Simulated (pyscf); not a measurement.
Thermochemistry of product channels of H₂B–NH–GeH₃ + hydrogen fluoride (HF) on the singlet surface, in eV, from CCSD(T)/def2-TZVPP + ΔMP2(QZVPP) energies (ideal gas, 1 atm, RRHO with modes under 100 cm⁻¹ raised to 100, one conformer, R ln 2 for chiral ones without a mode under 150 cm⁻¹). Optimised with ωB97X-D3(BJ)/def2-SVP in PySCF. Correlated levels are frozen-core, on RHF or UHF. ΔMP2 is the change of the MP2 total energy from the triple- to the quadruple-zeta basis.

```json
[
 {"products": "F–GeH₃ + H₂B–NH₂", "ΔE": "-0.51", "ΔH(298 K)": "-0.48", "ΔG(298 K)": "-0.49", "ΔG(1200 K)": "-0.43"},
 {"products": "H₂N–GeH₃ + H₂B–F", "ΔE": "(withheld)", "ΔH(298 K)": "(withheld)", "ΔG(298 K)": "(withheld)", "ΔG(1200 K)": "(withheld)"}
]
```

Problem. What belongs in the gaps?

Solution. 
- H₂N–GeH₃ + H₂B–F, ΔE: +0.08, ΔH(298 K): +0.08, ΔG(298 K): +0.02, ΔG(1200 K): -0.12

These are energies of the channels, which say nothing of barriers. The CCSD(T) − MP2 part came from the unnamed code, without density fitting, on the same reference. The frozen core leaves the outer d or s,p core shells of the metals and heavy elements correlated in the MP2 and CC values, and def2-TZVPP describes them poorly, which can shift differences by a few kcal/mol. Elements up to Kr have no core potential and no relativistic terms here.
